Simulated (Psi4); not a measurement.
# C5H10O (tetrahydropyran) at CAM-B3LYP/6-31G(d) (spherical functions), part 2 of 2

Psi4 1.11. The steps go on from the part before.

## 3. The doublet cation at the same level

Contents of c5h10o.xyz:

```xyz
16
C5H10O
C     -0.135890     0.977550     0.755900
C     -1.307710     0.402510    -0.028210
C     -1.037740    -1.048650    -0.381040
O      0.169440    -1.202150    -1.092230
C      1.278580    -0.752330    -0.347840
C      1.164570     0.718780     0.007220
H     -0.088090     0.493660     1.739630
H     -0.275260     2.046560     0.938130
H     -2.238200     0.474570     0.543310
H     -1.449450     0.969920    -0.954400
H     -1.003230    -1.654520     0.540250
H     -1.823930    -1.456200    -1.019980
H      1.371700    -1.350700     0.574290
H      2.159730    -0.946580    -0.962880
H      2.030470     1.020640     0.604490
H      1.185000     1.306940    -0.916650
```

Contents of c5h10o_ase.py:

```python
import numpy as np
from ase.calculators.psi4 import Psi4
from ase.io import read

atoms = read('c5h10o.xyz')
calc = Psi4(atoms=atoms, method='cam-b3lyp', basis='6-31G*', memory='2200MB', num_threads=1, charge=1, multiplicity=2, label='calc', reference='uks')
calc.psi4.set_options({'puream': True, 'e_convergence': 1e-09, 'd_convergence': 1e-08, 'scf_type': 'pk', 'dft_radial_points': 99, 'dft_spherical_points': 590, 'maxiter': 100})
atoms.calc = calc

forces = atoms.get_forces()
print(f'energy: {atoms.get_potential_energy():.6f} eV')
print('forces / eV A^-1')
print(np.round(forces, 5))
```

Started as:

```console
$ python c5h10o_ase.py
```

calc.dat:

```text
gradient() will perform analytic gradient computation.

   => Loading Basis Set <=

    Name: 6-31G*
    Role: ORBITAL
    Keyword: BASIS

         ---------------------------------------------------------
                                   SCF
                              UKS Reference
                        1 Threads,   2098 MiB Core
         ---------------------------------------------------------

  ==> Geometry <==

    Molecular point group: c1
    Full point group: C1

    Geometry (in Angstrom), charge = 1, multiplicity = 2:

       Center              X                  Y                   Z               Mass
    ------------   -----------------  -----------------  -----------------  -----------------
         C           -0.160515691652     1.148829870114     0.945309511480    12.000000000000
         C           -1.332335691652     0.573789870114     0.161199511480    12.000000000000
         C           -1.062365691652    -0.877370129886    -0.191630488520    12.000000000000
         O            0.144814308348    -1.030870129886    -0.902820488520    15.994914619570
         C            1.253954308348    -0.581050129886    -0.158430488520    12.000000000000
         C            1.139944308348     0.890059870114     0.196629511480    12.000000000000
         H           -0.112715691652     0.664939870114     1.929039511480     1.007825032230
         H           -0.299885691652     2.217839870114     1.127539511480     1.007825032230
         H           -2.262825691652     0.645849870114     0.732719511480     1.007825032230
         H           -1.474075691652     1.141199870114    -0.764990488520     1.007825032230
         H           -1.027855691652    -1.483240129886     0.729659511480     1.007825032230
         H           -1.848555691652    -1.284920129886    -0.830570488520     1.007825032230
         H            1.347074308348    -1.179420129886     0.763699511480     1.007825032230
         H            2.135104308348    -0.775300129886    -0.773470488520     1.007825032230
         H            2.005844308348     1.191919870114     0.793899511480     1.007825032230
         H            1.160374308348     1.478219870114    -0.727240488520     1.007825032230

  Running in c1 symmetry.

  Rotational constants: A =      0.15786  B =      0.15172  C =      0.08773 [cm^-1]
  Rotational constants: A =   4732.42233  B =   4548.58999  C =   2630.20034 [MHz]
  Nuclear repulsion =  261.391276086699577

  Charge       = 1
  Multiplicity = 2
  Electrons    = 47
  Nalpha       = 24
  Nbeta        = 23

  ==> Algorithm <==

  SCF Algorithm Type is PK.
  DIIS enabled.
  MOM disabled.
  Fractional occupation disabled.
  Guess Type is SAD.
  Energy threshold   = 1.00e-09
  Density threshold  = 1.00e-08
  Integral threshold = 1.00e-12

  ==> Primary Basis <==

  Basis Set: 6-31G*
    Blend: 6-31G*
    Number of shells: 56
    Number of basis functions: 104
    Number of Cartesian functions: 110
    Spherical Harmonics?: true
    Max angular momentum: 2

  ==> DFT Potential <==

   => LibXC <=

    Version 7.1.2

   => Composite Functional: CAM-B3LYP <=

    CAM-B3LYP Hyb-GGA Exchange-Correlation Functional

    Deriv               =              1
    GGA                 =           TRUE
    Meta                =          FALSE

    Exchange Hybrid     =           TRUE
    MP2 Hybrid          =          FALSE

   => Exchange Functionals <=

    0.3500         Becke 88 [omega = 0.3300]
    0.4600   Short-range recipe for B88 functional - erf [omega = 0.3300]

   => Exact (HF) Exchange <=

    0.4600            HF,LR [omega = 0.3300]
    0.1900               HF

   => Correlation Functionals <=

    0.1900   Vosko, Wilk & Nusair (VWN5)
    0.8100   Lee, Yang & Parr

   => LibXC Density Thresholds  <==

    XC_HYB_GGA_XC_CAM_B3LYP:  1.00E-14

   => Molecular Quadrature <=

    Radial Scheme          =       TREUTLER
    Pruning Scheme         =           NONE
    Nuclear Scheme         =       TREUTLER

    Blocking Scheme        =         OCTREE
    BS radius alpha        =              1
    Pruning alpha          =              1
    Radial Points          =             99
    Spherical Points       =            590
    Total Points           =         858667
    Total Blocks           =           5870
    Max Points             =            256
    Max Functions          =            104
    Weights Tolerance      =       1.00E-15

  ==> Integral Setup <==

  Using in-core PK algorithm.
   Calculation information:
      Number of atoms:                  16
      Number of AO shells:              56
      Number of primitives:            130
      Number of atomic orbitals:       110
      Number of basis functions:       104

      Integral cutoff                 1.00e-12
      Number of threads:                 1

  Performing in-core PK
  Using 44725590 doubles for integral storage.
  We computed 1223943 shell quartets total.
  Whereas there are 1274406 unique shell quartets.

  Computing range-separated integrals for PK
  We computed 1223943 wK shell quartets total.
  Whereas there are 1274406 wK unique shell quartets.

  ==> DiskJK: Disk-Based J/K Matrices <==

    J tasked:                  Yes
    K tasked:                  Yes
    wK tasked:                 Yes
    Omega:               3.300E-01
    Memory [MiB]:              892
    Schwarz Cutoff:          1E-12

  Cached 25.0% of DFT collocation blocks in 0.548 [GiB].

  Minimum eigenvalue in the overlap matrix is 4.5576279513E-03.
  Reciprocal condition number of the overlap matrix is 7.7088689072E-04.
    Using symmetric orthogonalization.

  ==> Pre-Iterations <==

  SCF Guess: Superposition of Atomic Densities via on-the-fly atomic UHF (no occupation information).

   -------------------------
    Irrep   Nso     Nmo
   -------------------------
     A        104     104
   -------------------------
    Total     104     104
   -------------------------

  ==> Iterations <==

                        Total Energy        Delta E     RMS |[F,P]|

   @UKS iter SAD:  -271.08361192800993   -2.71084e+02   0.00000e+00
   @UKS iter   1:  -271.12133430899183   -3.77224e-02   5.15806e-03 ADIIS/DIIS
   @UKS iter   2:  -271.15656234325974   -3.52280e-02   4.72561e-03 ADIIS/DIIS
   @UKS iter   3:  -271.27254809666186   -1.15986e-01   1.19295e-03 ADIIS/DIIS
   @UKS iter   4:  -271.27811853556335   -5.57044e-03   3.54957e-04 ADIIS/DIIS
   @UKS iter   5:  -271.27928116193539   -1.16263e-03   1.53739e-04 ADIIS/DIIS
   @UKS iter   6:  -271.27977008043740   -4.88919e-04   6.89289e-05 DIIS
   @UKS iter   7:  -271.28009036286682   -3.20282e-04   3.50852e-05 DIIS
   @UKS iter   8:  -271.28015350663907   -6.31438e-05   2.29488e-05 DIIS
   @UKS iter   9:  -271.28018984419549   -3.63376e-05   1.42437e-05 DIIS
   @UKS iter  10:  -271.28020317898546   -1.33348e-05   5.70270e-06 DIIS
   @UKS iter  11:  -271.28020518398966   -2.00500e-06   1.77541e-06 DIIS
   @UKS iter  12:  -271.28020532049118   -1.36502e-07   6.85498e-07 DIIS
   @UKS iter  13:  -271.28020533471476   -1.42236e-08   3.01361e-07 DIIS
   @UKS iter  14:  -271.28020533745564   -2.74088e-09   1.21205e-07 DIIS
   @UKS iter  15:  -271.28020533799844   -5.42798e-10   5.60267e-08 DIIS
   @UKS iter  16:  -271.28020533809774   -9.93055e-11   3.47160e-08 DIIS
   @UKS iter  17:  -271.28020533811690   -1.91562e-11   6.69525e-09 DIIS
  Energy and wave function converged.

  ==> Post-Iterations <==

   Electrons on quadrature grid:
      Nalpha   =   24.0000034140 ; deviation = 3.414e-06
      Nbeta    =   23.0000030738 ; deviation = 3.074e-06
      Ntotal   =   47.0000064878 ; deviation = 6.488e-06

   @Spin Contamination Metric:   4.554896478E-03
   @S^2 Expected:                7.500000000E-01
   @S^2 Observed:                7.545548965E-01
   @S   Expected:                5.000000000E-01
   @S   Observed:                5.000000000E-01

    Orbital Energies [Eh]
    ---------------------

    Alpha Occupied:

       1A    -19.576172     2A    -10.531255     3A    -10.531225
       4A    -10.461504     5A    -10.461464     6A    -10.440640
       7A     -1.440056     8A     -1.100838     9A     -1.087274
      10A     -0.945449    11A     -0.945264    12A     -0.868258
      13A     -0.819860    14A     -0.793197    15A     -0.771770
      16A     -0.722660    17A     -0.711510    18A     -0.692461
      19A     -0.677788    20A     -0.637455    21A     -0.629637
      22A     -0.592122    23A     -0.585834    24A     -0.584724

    Alpha Virtual:

      25A     -0.060402    26A     -0.031697    27A     -0.026905
      28A     -0.002573    29A      0.009863    30A      0.021417
      31A      0.033301    32A      0.033968    33A      0.044066
      34A      0.049243    35A      0.067162    36A      0.088761
      37A      0.098535    38A      0.098877    39A      0.117628
      40A      0.142031    41A      0.360550    42A      0.364490
      43A      0.390548    44A      0.394786    45A      0.401872
      46A      0.418514    47A      0.432175    48A      0.496792
      49A      0.502162    50A      0.537025    51A      0.567179
      52A      0.601437    53A      0.661773    54A      0.679020
      55A      0.707051    56A      0.711483    57A      0.718025
      58A      0.731597    59A      0.754590    60A      0.759348
      61A      0.786017    62A      0.822911    63A      0.837637
      64A      0.843259    65A      0.853075    66A      0.866047
      67A      0.927276    68A      0.985785    69A      1.152548
      70A      1.154785    71A      1.214792    72A      1.241892
      73A      1.272250    74A      1.365177    75A      1.446712
      76A      1.451563    77A      1.534677    78A      1.585317
      79A      1.610410    80A      1.650803    81A      1.763241
      82A      1.773297    83A      1.806386    84A      1.829104
      85A      1.848505    86A      1.887065    87A      1.895129
      88A      1.961801    89A      1.967427    90A      2.006317
      91A      2.085488    92A      2.144515    93A      2.230150
      94A      2.233735    95A      2.261682    96A      2.274075
      97A      2.290064    98A      2.334530    99A      2.496849
     100A      2.535009   101A      2.538483   102A      2.598877
     103A      2.623185   104A      2.744807

    Beta Occupied:

       1A    -19.557877     2A    -10.530883     3A    -10.530847
       4A    -10.459558     5A    -10.459512     6A    -10.440573
       7A     -1.402304     8A     -1.092405     9A     -1.079249
      10A     -0.937665    11A     -0.933253    12A     -0.850289
      13A     -0.803109    14A     -0.782856    15A     -0.732278
      16A     -0.717334    17A     -0.705262    18A     -0.671392
      19A     -0.661611    20A     -0.621494    21A     -0.599588
      22A     -0.590197    23A     -0.582212

    Beta Virtual:

      24A     -0.375014    25A     -0.054144    26A     -0.026735
      27A     -0.022209    28A     -0.000115    29A      0.011512
      30A      0.024365    31A      0.034679    32A      0.037701
      33A      0.046323    34A      0.051395    35A      0.070752
      36A      0.091689    37A      0.101821    38A      0.101934
      39A      0.128030    40A      0.146203    41A      0.363863
      42A      0.368652    43A      0.392580    44A      0.404336
      45A      0.407013    46A      0.425960    47A      0.434880
      48A      0.501742    49A      0.509854    50A      0.540723
      51A      0.570828    52A      0.604331    53A      0.663907
      54A      0.686478    55A      0.710226    56A      0.714465
      57A      0.725887    58A      0.735094    59A      0.758293
      60A      0.761701    61A      0.789262    62A      0.832260
      63A      0.840462    64A      0.849701    65A      0.856334
      66A      0.870081    67A      0.936124    68A      1.017123
      69A      1.157440    70A      1.159646    71A      1.224518
      72A      1.248892    73A      1.274811    74A      1.380035
      75A      1.458533    76A      1.458955    77A      1.554999
      78A      1.588787    79A      1.617313    80A      1.656384
      81A      1.774082    82A      1.781618    83A      1.809352
      84A      1.832203    85A      1.852814    86A      1.893165
      87A      1.900715    88A      1.973246    89A      1.973926
      90A      2.015056    91A      2.092124    92A      2.148848
      93A      2.234745    94A      2.236832    95A      2.270605
      96A      2.280217    97A      2.292859    98A      2.349844
      99A      2.502717   100A      2.546160   101A      2.547590
     102A      2.609137   103A      2.627695   104A      2.751345

    Final Occupation by Irrep:
              A
    DOCC [    23 ]
    SOCC [     1 ]
    NA   [    24 ]
    NB   [    23 ]

  @UKS Final Energy:  -271.28020533811690

   => Energetics <=

    Nuclear Repulsion Energy =            261.3912760866995768
    One-Electron Energy =                -873.7342270836352327
    Two-Electron Energy =                 369.3277334690013163
    DFT Exchange-Correlation Energy =     -28.2649878101825252
    Empirical Dispersion Energy =           0.0000000000000000
    VV10 Nonlocal Energy =                  0.0000000000000000
    Total Energy =                       -271.2802053381168434

  UHF NO Occupations:
  HONO-2 :   22  A 1.9996625
  HONO-1 :   23  A 1.9986840
  HONO-0 :   24  A 1.0000000
  LUNO+0 :   25  A 0.0013160
  LUNO+1 :   26  A 0.0003375
  LUNO+2 :   27  A 0.0001969
  LUNO+3 :   28  A 0.0001561

Computation Completed

Properties will be evaluated at   0.000000,   0.000000,   0.000000 [a0]

Properties computed using the SCF density matrix

 Multipole Moments:

 ------------------------------------------------------------------------------------
     Multipole            Electronic (a.u.)      Nuclear  (a.u.)        Total (a.u.)
 ------------------------------------------------------------------------------------

 L = 1.  Multiply by 2.5417464519 to convert [e a0] to [Debye]
 Dipole X            :          0.3769742           -0.3532148            0.0237594
 Dipole Y            :         -2.6702065            2.4484875           -0.2217190
 Dipole Z            :         -2.4686182            2.7895883            0.3209700
 Magnitude           :                                                    0.3908268

 ------------------------------------------------------------------------------------

	total time  =        207 seconds =       3.45 minutes

         ------------------------------------------------------------
                                   SCF GRAD
         ------------------------------------------------------------

  ==> Geometry <==

    Molecular point group: c1
    Full point group: C1

    Geometry (in Angstrom), charge = 1, multiplicity = 2:

       Center              X                  Y                   Z               Mass
    ------------   -----------------  -----------------  -----------------  -----------------
         C           -0.160515691652     1.148829870114     0.945309511480    12.000000000000
         C           -1.332335691652     0.573789870114     0.161199511480    12.000000000000
         C           -1.062365691652    -0.877370129886    -0.191630488520    12.000000000000
         O            0.144814308348    -1.030870129886    -0.902820488520    15.994914619570
         C            1.253954308348    -0.581050129886    -0.158430488520    12.000000000000
         C            1.139944308348     0.890059870114     0.196629511480    12.000000000000
         H           -0.112715691652     0.664939870114     1.929039511480     1.007825032230
         H           -0.299885691652     2.217839870114     1.127539511480     1.007825032230
         H           -2.262825691652     0.645849870114     0.732719511480     1.007825032230
         H           -1.474075691652     1.141199870114    -0.764990488520     1.007825032230
         H           -1.027855691652    -1.483240129886     0.729659511480     1.007825032230
         H           -1.848555691652    -1.284920129886    -0.830570488520     1.007825032230
         H            1.347074308348    -1.179420129886     0.763699511480     1.007825032230
         H            2.135104308348    -0.775300129886    -0.773470488520     1.007825032230
         H            2.005844308348     1.191919870114     0.793899511480     1.007825032230
         H            1.160374308348     1.478219870114    -0.727240488520     1.007825032230

  Nuclear repulsion =  261.391276086699577

  ==> Basis Set <==

  Basis Set: 6-31G*
    Blend: 6-31G*
    Number of shells: 56
    Number of basis functions: 104
    Number of Cartesian functions: 110
    Spherical Harmonics?: true
    Max angular momentum: 2

  ==> DirectJKGrad: Integral-Direct SCF Gradients <==

    Gradient:                    1
    J tasked:                  Yes
    K tasked:                  Yes
    wK tasked:                 Yes
    Omega:               3.300E-01
    Integrals threads:           1
    Schwarz Cutoff:          1E-12

  ==> DFT Potential <==

   => LibXC <=

    Version 7.1.2

   => Composite Functional: CAM-B3LYP <=

    CAM-B3LYP Hyb-GGA Exchange-Correlation Functional

    Deriv               =              1
    GGA                 =           TRUE
    Meta                =          FALSE

    Exchange Hybrid     =           TRUE
    MP2 Hybrid          =          FALSE

   => Exchange Functionals <=

    0.3500         Becke 88 [omega = 0.3300]
    0.4600   Short-range recipe for B88 functional - erf [omega = 0.3300]

   => Exact (HF) Exchange <=

    0.4600            HF,LR [omega = 0.3300]
    0.1900               HF

   => Correlation Functionals <=

    0.1900   Vosko, Wilk & Nusair (VWN5)
    0.8100   Lee, Yang & Parr

   => LibXC Density Thresholds  <==

    XC_HYB_GGA_XC_CAM_B3LYP:  1.00E-14

   => Molecular Quadrature <=

    Radial Scheme          =       TREUTLER
    Pruning Scheme         =           NONE
    Nuclear Scheme         =       TREUTLER

    Blocking Scheme        =         OCTREE
    BS radius alpha        =              1
    Pruning alpha          =              1
    Radial Points          =             99
    Spherical Points       =            590
    Total Points           =         858667
    Total Blocks           =           5870
    Max Points             =            256
    Max Functions          =            104
    Weights Tolerance      =       1.00E-15

  -Total Gradient:
     Atom            X                  Y                   Z
    ------   -----------------  -----------------  -----------------
       1       -0.001898133181     0.015257823886    -0.003849227550
       2       -0.004176335104    -0.035554328635    -0.002755345776
       3        0.020607248931     0.036903942346     0.007243569196
       4        0.002643209768    -0.018730199317    -0.017318745954
       5       -0.029426010292     0.030502818580     0.006526677817
       6        0.013069976009    -0.033350434575    -0.002507058027
       7        0.000276270179    -0.002068756900    -0.000855666078
       8        0.000322020192    -0.002875053147     0.003170030957
       9        0.000789840808     0.007030236940     0.001927169819
      10        0.001627670290     0.001906495592     0.000776968248
      11       -0.006114572079    -0.003292750496     0.000535646841
      12       -0.001894855008    -0.001311998439     0.001866240216
      13        0.006728589427    -0.001649344274     0.000719383582
      14        0.002110152309    -0.000798654211     0.001924502958
      15       -0.002589117945     0.006596994965     0.001878209906
      16       -0.002076182434     0.001434678993     0.000720324420

	total time  =         50 seconds =       0.83 minutes
```

The script printed:

```text
energy: -7381.910388 eV
forces / eV A^-1
[[ 0.09761 -0.78459  0.19794]
 [ 0.21476  1.82828  0.14169]
 [-1.05967 -1.89768 -0.37248]
 [-0.13592  0.96315  0.89057]
 [ 1.51315 -1.56852 -0.33562]
 [-0.67209  1.71495  0.12892]
 [-0.01421  0.10638  0.044  ]
 [-0.01656  0.14784 -0.16301]
 [-0.04062 -0.36151 -0.0991 ]
 [-0.0837  -0.09804 -0.03995]
 [ 0.31442  0.16932 -0.02754]
 [ 0.09744  0.06747 -0.09597]
 [-0.346    0.08481 -0.03699]
 [-0.10851  0.04107 -0.09896]
 [ 0.13314 -0.33923 -0.09658]
 [ 0.10676 -0.07377 -0.03704]]
```

Run time: 4.3 min. Hardware: 1 thread of Intel Xeon Platinum 8259CL at 2.50GHz (Skylake/Cascade Lake), shared host; peak memory 1.2 GiB.

## 4. Results

The summary covers parts 1 to 2.

Level: CAM-B3LYP/6-31G* (spherical functions).

| quantity | value |
| --- | --- |
| singlet C5H10O: total energy | -271.61986 Eh |
| singlet C5H10O: dipole moment | 1.43 D |
| singlet C5H10O: HOMO energy | -8.28 eV |
| singlet C5H10O: LUMO energy | 3.83 eV |
| singlet C5H10O: HOMO–LUMO gap | 12.11 eV |
| singlet C5H10O: largest force on an atom | 0.212 eV/Å |
| doublet cation: total energy | -271.28021 Eh |
| doublet cation: HOMO energy (highest over α and β) | -15.84 eV |
| doublet cation: LUMO energy (lowest over α and β) | -10.20 eV |
| doublet cation: ⟨S²⟩ | 0.755 |
| doublet cation: largest force on an atom | 2.205 eV/Å |
| vertical ionisation energy (to the doublet cation) | 9.242 eV |

In words: The vertical ionisation energy comes to 9.24 eV (213 kcal/mol). The negative HOMO energy of the first species, 8.28 eV, lies 0.96 eV below that difference.
